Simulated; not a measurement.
Work function of relaxed, unreconstructed slabs of hcp Ru (eV), each level at its own lattice constant:

```
face     atoms in the slab   LDA   PBE  PBEsol  r²SCAN
-------  -----------------  ----  ----  ------  ------
(0001)                   6  5.38  4.99    5.14    5.01
(10-10)                 12  5.15  4.78    4.91    4.78
(11-20)                 20  4.79  4.44    4.54       ?
```

**Question.** Estimate the withheld value from the difference of r²SCAN and PBE on the other faces.

**Answer.** Differences: (0001) 0.02, (10-10) 0.00. r²SCAN barely differs from PBE on these faces, so the (11-20) face should lie close to PBE's 4.44 eV. The run gives 4.42 eV.

The program's density-functional and Hartree–Fock values are scalar-relativistic unless marked +SOC, with PAW data made under PBE.

The program is a code for electronic structure.
